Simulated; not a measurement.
`N#CC(O)S` + CH₄ → `CC(O)C#N` + H₂S at 400 K and 1 bar (formal exchange of groups at a C–S bond).

Program: an electronic-structure code. Geometries: PBE0-D4/def2-TZVP. ΔE: electronic, gas phase. CCSD(T)/CBS adds triple-zeta CCSD(T) − MP2 to the extrapolated MP2 energy (def2 sets, frozen cores). This one scheme is used for every species. Each species was taken in one conformer, which may not be the lowest.

```
   species  CCSD(T)/CBS energy (Eh)  H − E (kJ/mol)  S (J/(mol·K))
`N#CC(O)S`               -605.51983           159.8          345.4
       CH₄                -40.46206           131.3          197.2
`CC(O)C#N`               -247.01644           234.9          337.6
       H₂S               -398.97279            53.4          215.9
```

H − E and S are ideal-gas, rigid-rotor, harmonic terms from PBE0-D4/def2-TZVP, for one conformer and one mirror image of each species. 1 Eh = 2625.50 kJ/mol, R = 8.31446 J/(mol·K).

By hand: ΔE, ΔH, ΔS and ΔG.

ΔE = (-247.01644) + (-398.97279) − (-605.51983) − (-40.46206) = -0.00734 Eh = -19.3 kJ/mol. Δ(H − E) = 234.9 + 53.4 − 159.8 − 131.3 = -2.8, so ΔH = -22.1 kJ/mol. ΔS = 337.6 + 215.9 − 345.4 − 197.2 = 10.9 J/(mol·K). ΔG = -22.1 − 400 × (10.9)/1000 = -26.5 kJ/mol.

By hand: the equilibrium constant, and the temperature at which ΔG would vanish if ΔH and ΔS stayed fixed.

log₁₀ K = −ΔG/(RT ln 10) = 3.5. ΔH and −TΔS have one sign here, so there is no such temperature.

The number of gas molecules stays the same, so ΔS is small and ΔH decides. A doubt of 5 kJ/mol in ΔE shifts log₁₀ K by 0.7 here. Other conformers and mirror images would add mixing entropy, several J/(mol·K) or more a flexible species. These are equilibria of isolated gas molecules and say nothing of rates. Largest T1 diagnostic: 0.013 (customary marks: 0.02 for closed shells, 0.045 for open ones).

ΔS is within the doubt of such terms, so its sign, and with it that verdict, could turn.

Wall-clock times of runs on species here (3 to 10 atoms): PBE0-D4/def2-TZVP relaxation (4 runs), 0.6 to 42 s each; PBE0-D4/def2-TZVP vibrational analysis (4 runs), 1.7 s to 3 min each. They ran on 2 threads of Arm Neoverse V1 (where recorded). Some hosts were shared, so the times are rough. The program was a development build.
